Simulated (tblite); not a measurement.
Compound: C₄H₇OS (doublet state).
SMILES with atom numbers: `[CH3:1][C:2](=[O:3])[C@H:4]([CH3:5])[S:6]` (hydrogens: H7, H8, H9 on C1; H10 on C4; H11, H12, H13 on C5)

Geometry (GFN2-xTB, Å), atoms numbered from 1 in this order:
```
atom  x, y, z in Å
C1     1.514   -0.606   -0.083
C2     0.670    0.174    0.884
O3     0.966    0.358    2.033
C4    -0.618    0.762    0.304
C5    -1.440   -0.223   -0.515
S6    -0.084    2.174   -0.683
H7     1.063   -1.585   -0.239
H8     2.510   -0.742    0.332
H9     1.571   -0.092   -1.039
H10   -1.207    1.165    1.134
H11   -0.904   -0.534   -1.408
H12   -2.370    0.248   -0.824
H13   -1.677   -1.099    0.086
```

Computed geometry: GFN2-xTB, gas phase. This method treats the open shell by occupation alone, without spin polarisation.

Take the most abundant isotopes and a rigid rotor. The values belong to one conformer with, in the numbering `[CH3:1][C:2](=[O:3])[C@H:4]([CH3:5])[S:6]`, C1–C2–C4–C5 48°.

(1) What are A, B and C (MHz)?

(2) Classify the top.

(3) Is it planar, by Δ = Ic − Ia − Ib?

(4) Give the other two planar moments, Paa and Pbb, and the rms extents of the mass along the axes.

(5) Where do the levels up to J = 3 lie, in cm⁻¹?

(6) Estimate the classical rotational partition function at 25 K, 100 K and 500 K.

Answers

(1) Ia = 136.43, Ib = 227.20, Ic = 261.77 u·Å²; 505379 MHz·u·Å²/I gives A = 3704, B = 2224, C = 1931 MHz.

(2) An asymmetric top. Ray's parameter κ = (2B − A − C)/(A − C) = -0.669; −1 is the prolate and +1 the oblate limit.

(3) Not planar: Δ = Ic − Ia − Ib = -101.86 u·Å². For a rigid frame Δ = −2 Σ m c², so Σ m c² = 50.93 u·Å² lies off the ab plane: 12.88 from hydrogen and 38.05 from heavier atoms. The atom farthest from that plane is 1.96 Å away.

(4) Paa = Σ m a² = (Ib + Ic − Ia)/2 = 176.27 and Pbb = Σ m b² = (Ia + Ic − Ib)/2 = 85.50 u·Å². With the mass M = 103.02 u, the rms extents √(P/M) along a, b and c are 1.31, 0.91, 0.70 Å.

(5) Above 0(0,0):
J = 1: 1(0,1) 0.1386, 1(1,1) 0.1880, 1(1,0) 0.1978
J = 2: 2(0,2) 0.4145, 2(1,2) 0.4553, 2(1,1) 0.4847, 2(2,1) 0.6328, 2(2,0) 0.6342
J = 3: 3(0,3) 0.8251, 3(1,3) 0.8557, 3(1,2) 0.9143, 3(2,2) 1.0486, 3(2,1) 1.0551, 3(3,1) 1.3207, 3(3,0) 1.3208

(6) Point group C1, symmetry number σ = 1; q = (√π/σ)·√((kT/h)³/(ABC)), k/h = 20836.6 MHz/K: 5280 at 25 K, 42300 at 100 K, 473000 at 500 K.

For this open shell read J as N, the rotation without spin; fine and hyperfine splittings come on top. Its GFN2-xTB frequencies are all real (lowest 59 cm⁻¹). Constants of a rigid frame at the computed geometry: no zero-point averaging, no centrifugal distortion.

Wall times with 13 atoms in the input: GFN2-xTB harmonic vibrations run, 0.29 s; GFN2-xTB geometry optimisation, 0.35 s. They ran on one thread of Arm Neoverse V2. This isn't a like-for-like benchmark. The hosts were shared with other jobs, which can slow a run.
